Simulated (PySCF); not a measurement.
PySCF job for DMSO cation (C2H6OS), SMILES O=S(C)C (connectivity only; charge and spin as stated), charge +1, multiplicity 2, PBE/def2-TZVP. The structure is a stationary point at B3LYP-D3(BJ)/def2-SVP. The spin state was assumed, not searched.

```python
import numpy as np
from pyscf import gto, scf, dft, lo
from pyscf.data import radii
from pyscf.prop.polarizability import uks as pol

mol = gto.M(
    atom='''
    C    -0.16178266   -0.76539703   -1.47224465
    S     0.34585758    0.15428648    0.00000000
    C    -0.16178266   -0.76539703    1.47224465
    O    -0.26527590    1.53260154   -0.00000000
    H     0.12086248   -0.13857864   -2.33061759
    H     0.39442050   -1.71449267   -1.47362030
    H    -1.25034408   -0.91924458   -1.42209799
    H    -1.25034408   -0.91924458    1.42209798
    H     0.12086248   -0.13857863    2.33061759
    H     0.39442050   -1.71449266    1.47362030
    ''',
    basis='def2-TZVP',
    charge=1,
    spin=1,
    max_memory=1600,
    verbose=4,
)
mf = dft.UKS(mol, xc='pbe').density_fit(auxbasis='def2-universal-jkfit')
mf.grids.level = 3
mf.conv_tol = 1e-10
mf.max_cycle = 100
mf.kernel()
fine, coarse = mf.grids, dft.Grids(mol).set(level=1).build(with_non0tab=True)
for _ in range(3):  # follow internal instabilities
    mf.grids = coarse
    mo, _, stable, _ = mf.stability(return_status=True, nroots=4)
    mf.grids = fine
    if stable:
        break
    mf.kernel(mf.make_rdm1(mo, mf.mo_occ))
mf.analyze()

# [left out here: the lines that compute and print the populations, bond orders and multipoles]
```

Program output:

```
[...]
spin_pop of  3 O 1s       -0.00000
spin_pop of  3 O 2s        0.00443
spin_pop of  3 O 3s        0.00012
spin_pop of  3 O 4s       -0.00001
spin_pop of  3 O 5s       -0.00000
spin_pop of  3 O 2px       0.47338
spin_pop of  3 O 2py       0.04076
spin_pop of  3 O 2pz       0.00690
spin_pop of  3 O 3px       0.00186
spin_pop of  3 O 3py       0.00051
spin_pop of  3 O 3pz      -0.00009
spin_pop of  3 O 4px       0.00002
spin_pop of  3 O 4py       0.00001
spin_pop of  3 O 4pz      -0.00002
spin_pop of  3 O 3dxy      0.00090
spin_pop of  3 O 3dyz     -0.00008
spin_pop of  3 O 3dz^2     0.00006
spin_pop of  3 O 3dxz     -0.00002
spin_pop of  3 O 3dx2-y2    0.00023
spin_pop of  3 O 4dxy      0.00022
spin_pop of  3 O 4dyz     -0.00002
spin_pop of  3 O 4dz^2    -0.00001
spin_pop of  3 O 4dxz     -0.00001
spin_pop of  3 O 4dx2-y2    0.00009
spin_pop of  3 O 4f-3     -0.00003
spin_pop of  3 O 4f-2     -0.00003
spin_pop of  3 O 4f-1      0.00002
spin_pop of  3 O 4f+0      0.00004
spin_pop of  3 O 4f+1      0.00004
spin_pop of  3 O 4f+2     -0.00004
spin_pop of  3 O 4f+3     -0.00004
spin_pop of  4 H 1s       -0.00150
spin_pop of  4 H 2s       -0.00000
spin_pop of  4 H 3s        0.00001
spin_pop of  4 H 2px      -0.00000
spin_pop of  4 H 2py      -0.00000
spin_pop of  4 H 2pz       0.00001
spin_pop of  5 H 1s       -0.00234
spin_pop of  5 H 2s        0.00001
spin_pop of  5 H 3s        0.00001
spin_pop of  5 H 2px      -0.00000
spin_pop of  5 H 2py      -0.00000
spin_pop of  5 H 2pz       0.00000
spin_pop of  6 H 1s        0.02273
spin_pop of  6 H 2s        0.00013
spin_pop of  6 H 3s        0.00002
spin_pop of  6 H 2px       0.00003
spin_pop of  6 H 2py      -0.00001
spin_pop of  6 H 2pz      -0.00000
spin_pop of  7 H 1s        0.02273
spin_pop of  7 H 2s        0.00013
spin_pop of  7 H 3s        0.00002
spin_pop of  7 H 2px       0.00003
spin_pop of  7 H 2py      -0.00001
spin_pop of  7 H 2pz      -0.00000
spin_pop of  8 H 1s       -0.00150
spin_pop of  8 H 2s       -0.00000
spin_pop of  8 H 3s        0.00001
spin_pop of  8 H 2px      -0.00000
spin_pop of  8 H 2py      -0.00000
spin_pop of  8 H 2pz       0.00001
spin_pop of  9 H 1s       -0.00234
spin_pop of  9 H 2s        0.00001
spin_pop of  9 H 3s        0.00001
spin_pop of  9 H 2px      -0.00000
spin_pop of  9 H 2py      -0.00000
spin_pop of  9 H 2pz       0.00000
 ** Mulliken Spin Density (per atom)  **
spin density of  0 C =      0.05041
spin density of  1 S =      0.33181
spin density of  2 C =      0.05041
spin density of  3 O =      0.52918
spin density of  4 H =     -0.00149
spin density of  5 H =     -0.00232
spin density of  6 H =      0.02290
spin density of  7 H =      0.02290
spin density of  8 H =     -0.00149
spin density of  9 H =     -0.00232
 ** Mulliken pop alpha/beta on meta-lowdin orthogonal AOs **
 ** Mulliken pop       alpha | beta **
pop of  0 C 1s        0.99992 | 0.99993
pop of  0 C 2s        0.55585 | 0.55233
pop of  0 C 3s        0.00151 | 0.00146
pop of  0 C 4s        0.00136 | 0.00120
pop of  0 C 5s        0.00008 | 0.00006
pop of  0 C 2px       0.58919 | 0.57578
pop of  0 C 2py       0.56764 | 0.55611
pop of  0 C 2pz       0.51911 | 0.49864
pop of  0 C 3px       0.00176 | 0.00167
pop of  0 C 3py       0.00241 | 0.00202
pop of  0 C 3pz       0.00193 | 0.00193
pop of  0 C 4px       0.00057 | 0.00061
pop of  0 C 4py       0.00063 | 0.00060
pop of  0 C 4pz       0.00063 | 0.00043
pop of  0 C 3dxy      0.00097 | 0.00100
pop of  0 C 3dyz      0.00146 | 0.00144
pop of  0 C 3dz^2     0.00130 | 0.00081
pop of  0 C 3dxz      0.00102 | 0.00114
pop of  0 C 3dx2-y2    0.00081 | 0.00078
pop of  0 C 4dxy      0.00009 | 0.00006
pop of  0 C 4dyz      0.00016 | 0.00015
pop of  0 C 4dz^2     0.00032 | 0.00031
pop of  0 C 4dxz      0.00017 | 0.00016
pop of  0 C 4dx2-y2    0.00020 | 0.00022
pop of  0 C 4f-3      0.00006 | 0.00005
pop of  0 C 4f-2      0.00006 | 0.00005
pop of  0 C 4f-1      0.00071 | 0.00068
pop of  0 C 4f+0      0.00009 | 0.00005
pop of  0 C 4f+1      0.00021 | 0.00019
pop of  0 C 4f+2      0.00005 | 0.00005
pop of  0 C 4f+3      0.00053 | 0.00049
pop of  1 S 1s        0.99999 | 0.99999
pop of  1 S 2s        0.99980 | 0.99979
pop of  1 S 3s        0.76250 | 0.70947
pop of  1 S 4s        0.00448 | 0.00331
pop of  1 S 5s        0.00015 | 0.00013
pop of  1 S 2px       0.99994 | 0.99991
pop of  1 S 2py       0.99990 | 0.99990
pop of  1 S 2pz       0.99992 | 0.99992
pop of  1 S 3px       0.79071 | 0.51785
pop of  1 S 3py       0.41085 | 0.41593
pop of  1 S 3pz       0.52282 | 0.52514
pop of  1 S 4px       0.00488 | 0.00406
pop of  1 S 4py       0.00871 | 0.00882
pop of  1 S 4pz       0.00591 | 0.00589
pop of  1 S 5px       0.00021 | 0.00019
pop of  1 S 5py       0.00194 | 0.00194
pop of  1 S 5pz       0.00097 | 0.00100
pop of  1 S 6px       0.00011 | 0.00008
pop of  1 S 6py       0.00008 | 0.00008
pop of  1 S 6pz       0.00003 | 0.00003
pop of  1 S 3dxy      0.01037 | 0.00644
pop of  1 S 3dyz      0.01783 | 0.01886
pop of  1 S 3dz^2     0.00470 | 0.00430
pop of  1 S 3dxz      0.00449 | 0.00493
pop of  1 S 3dx2-y2    0.01407 | 0.00571
pop of  1 S 4dxy      0.00081 | 0.00077
pop of  1 S 4dyz      0.00215 | 0.00220
pop of  1 S 4dz^2     0.00102 | 0.00101
pop of  1 S 4dxz      0.00026 | 0.00026
pop of  1 S 4dx2-y2    0.00086 | 0.00057
pop of  1 S 4f-3      0.00036 | 0.00039
pop of  1 S 4f-2      0.00006 | 0.00006
pop of  1 S 4f-1      0.00037 | 0.00037
pop of  1 S 4f+0      0.00018 | 0.00021
pop of  1 S 4f+1      0.00005 | 0.00005
pop of  1 S 4f+2      0.00033 | 0.00042
pop of  1 S 4f+3      0.00031 | 0.00035
pop of  2 C 1s        0.99992 | 0.99993
pop of  2 C 2s        0.55585 | 0.55233
pop of  2 C 3s        0.00151 | 0.00146
pop of  2 C 4s        0.00136 | 0.00120
pop of  2 C 5s        0.00008 | 0.00006
pop of  2 C 2px       0.58919 | 0.57578
pop of  2 C 2py       0.56764 | 0.55611
pop of  2 C 2pz       0.51911 | 0.49864
pop of  2 C 3px       0.00176 | 0.00167
pop of  2 C 3py       0.00241 | 0.00202
pop of  2 C 3pz       0.00193 | 0.00193
pop of  2 C 4px       0.00057 | 0.00061
pop of  2 C 4py       0.00063 | 0.00060
pop of  2 C 4pz       0.00063 | 0.00043
pop of  2 C 3dxy      0.00097 | 0.00100
pop of  2 C 3dyz      0.00146 | 0.00144
pop of  2 C 3dz^2     0.00130 | 0.00081
pop of  2 C 3dxz      0.00102 | 0.00114
pop of  2 C 3dx2-y2    0.00081 | 0.00078
pop of  2 C 4dxy      0.00009 | 0.00006
pop of  2 C 4dyz      0.00016 | 0.00015
pop of  2 C 4dz^2     0.00032 | 0.00031
pop of  2 C 4dxz      0.00017 | 0.00016
pop of  2 C 4dx2-y2    0.00020 | 0.00022
pop of  2 C 4f-3      0.00006 | 0.00005
pop of  2 C 4f-2      0.00006 | 0.00005
pop of  2 C 4f-1      0.00071 | 0.00068
pop of  2 C 4f+0      0.00009 | 0.00005
pop of  2 C 4f+1      0.00021 | 0.00019
pop of  2 C 4f+2      0.00005 | 0.00005
pop of  2 C 4f+3      0.00053 | 0.00049
pop of  3 O 1s        0.99996 | 0.99997
pop of  3 O 2s        0.91967 | 0.91524
pop of  3 O 3s        0.00300 | 0.00287
pop of  3 O 4s        0.00057 | 0.00058
pop of  3 O 5s        0.00003 | 0.00003
pop of  3 O 2px       0.91758 | 0.44420
pop of  3 O 2py       0.72395 | 0.68319
pop of  3 O 2pz       0.90581 | 0.89892
pop of  3 O 3px       0.00272 | 0.00086
pop of  3 O 3py       0.00148 | 0.00097
pop of  3 O 3pz       0.00208 | 0.00217
pop of  3 O 4px       0.00023 | 0.00021
pop of  3 O 4py       0.00046 | 0.00045
pop of  3 O 4pz       0.00013 | 0.00015
pop of  3 O 3dxy      0.00392 | 0.00302
pop of  3 O 3dyz      0.00291 | 0.00299
pop of  3 O 3dz^2     0.00151 | 0.00145
pop of  3 O 3dxz      0.00060 | 0.00062
pop of  3 O 3dx2-y2    0.00371 | 0.00349
pop of  3 O 4dxy      0.00053 | 0.00031
pop of  3 O 4dyz      0.00040 | 0.00041
pop of  3 O 4dz^2     0.00016 | 0.00017
pop of  3 O 4dxz      0.00010 | 0.00011
pop of  3 O 4dx2-y2    0.00048 | 0.00039
pop of  3 O 4f-3      0.00016 | 0.00020
pop of  3 O 4f-2      0.00007 | 0.00010
pop of  3 O 4f-1      0.00015 | 0.00013
pop of  3 O 4f+0      0.00013 | 0.00009
pop of  3 O 4f+1      0.00006 | 0.00003
pop of  3 O 4f+2      0.00004 | 0.00008
pop of  3 O 4f+3      0.00019 | 0.00023
pop of  4 H 1s        0.39259 | 0.39409
pop of  4 H 2s        0.00340 | 0.00340
pop of  4 H 3s        0.00187 | 0.00186
pop of  4 H 2px       0.00001 | 0.00001
pop of  4 H 2py       0.00007 | 0.00007
pop of  4 H 2pz       0.00033 | 0.00031
pop of  5 H 1s        0.39806 | 0.40040
pop of  5 H 2s        0.00297 | 0.00296
pop of  5 H 3s        0.00174 | 0.00173
pop of  5 H 2px       0.00008 | 0.00008
pop of  5 H 2py       0.00035 | 0.00035
pop of  5 H 2pz       0.00004 | 0.00004
pop of  6 H 1s        0.40983 | 0.38711
pop of  6 H 2s        0.00316 | 0.00304
pop of  6 H 3s        0.00180 | 0.00178
pop of  6 H 2px       0.00037 | 0.00034
pop of  6 H 2py       0.00002 | 0.00002
pop of  6 H 2pz       0.00003 | 0.00003
pop of  7 H 1s        0.40983 | 0.38711
pop of  7 H 2s        0.00316 | 0.00304
pop of  7 H 3s        0.00180 | 0.00178
pop of  7 H 2px       0.00037 | 0.00034
pop of  7 H 2py       0.00002 | 0.00002
pop of  7 H 2pz       0.00003 | 0.00003
pop of  8 H 1s        0.39259 | 0.39409
pop of  8 H 2s        0.00340 | 0.00340
pop of  8 H 3s        0.00187 | 0.00186
pop of  8 H 2px       0.00001 | 0.00001
pop of  8 H 2py       0.00007 | 0.00007
pop of  8 H 2pz       0.00033 | 0.00031
pop of  9 H 1s        0.39806 | 0.40040
pop of  9 H 2s        0.00297 | 0.00296
pop of  9 H 3s        0.00174 | 0.00173
pop of  9 H 2px       0.00008 | 0.00008
pop of  9 H 2py       0.00035 | 0.00035
pop of  9 H 2pz       0.00004 | 0.00004
In total            21.00000 | 20.00000
 [note: PySCF takes these on meta-Lowdin orbitals]
 ** Mulliken atomic charges   ( Nelec_alpha | Nelec_beta ) **
charge of  0C =     -0.45123  (     3.25082      3.20041 )
charge of  1S =      1.18757  (     7.57212      7.24031 )
charge of  2C =     -0.45123  (     3.25082      3.20041 )
charge of  3O =     -0.45640  (     4.49279      3.96361 )
charge of  4H =      0.20199  (     0.39826      0.39975 )
charge of  5H =      0.19120  (     0.40324      0.40556 )
charge of  6H =      0.19246  (     0.41522      0.39232 )
charge of  7H =      0.19246  (     0.41522      0.39232 )
charge of  8H =      0.20199  (     0.39826      0.39975 )
charge of  9H =      0.19120  (     0.40324      0.40556 )

WARN: System has nonzero charge 1; the dipole moment is origin-dependent.
Location of origin: [0. 0. 0.]

Dipole moment(X, Y, Z, Debye):  0.13245, -3.61090,  0.00000
Mulliken charges [-0.333   0.571  -0.333  -0.1707  0.2194  0.203   0.2104  0.2104  0.2194
  0.203 ] spin [ 0.0539  0.3386  0.0539  0.5131 -0.0024 -0.0012  0.0238  0.0238 -0.0024
 -0.0012]
lowdin charges [-0.386   0.9381 -0.386  -0.102   0.1588  0.1535  0.1556  0.1556  0.1588
  0.1535] spin [ 5.730e-02  3.796e-01  5.730e-02  4.708e-01  4.000e-04 -3.000e-04
  1.730e-02  1.730e-02  4.000e-04 -3.000e-04]
meta_lowdin charges [-0.4512  1.1876 -0.4512 -0.4564  0.202   0.1912  0.1925  0.1925  0.202
  0.1912] spin [ 0.0504  0.3318  0.0504  0.5292 -0.0015 -0.0023  0.0229  0.0229 -0.0015
 -0.0023]
bond order C1-S2: Mayer 0.948, Wiberg (Lowdin) 1.286
bond order C1-C3: Mayer 0.029, Wiberg (Lowdin) 0.111
bond order S2-C3: Mayer 0.948, Wiberg (Lowdin) 1.286
bond order C1-O4: Mayer 0.071, Wiberg (Lowdin) 0.153
bond order S2-O4: Mayer 1.819, Wiberg (Lowdin) 2.395
bond order C3-O4: Mayer 0.071, Wiberg (Lowdin) 0.153
bond order C1-H5: Mayer 0.912, Wiberg (Lowdin) 0.903
bond order C1-H6: Mayer 0.913, Wiberg (Lowdin) 0.905
bond order C1-H7: Mayer 0.912, Wiberg (Lowdin) 0.900
bond order C3-H8: Mayer 0.912, Wiberg (Lowdin) 0.900
bond order C3-H9: Mayer 0.912, Wiberg (Lowdin) 0.903
bond order C3-H10: Mayer 0.913, Wiberg (Lowdin) 0.905
dipole / D [ 0.1325 -3.6109  0.    ] traceless quadrupole (Buckingham) / D A [[-4.4539  1.3827  0.    ]
 [ 1.3827 -4.4315  0.    ]
 [ 0.      0.      8.8854]]
ESP charges [-0.5404  0.6416 -0.5404 -0.1523  0.2707  0.2549  0.2702  0.2702  0.2707
  0.2549]
Isotropic polarizability 46.0598916016
Polarizability anisotropy 17.0746866254
```

The calculation finished and met its thresholds.

Cost: roughly 4 core-minutes.
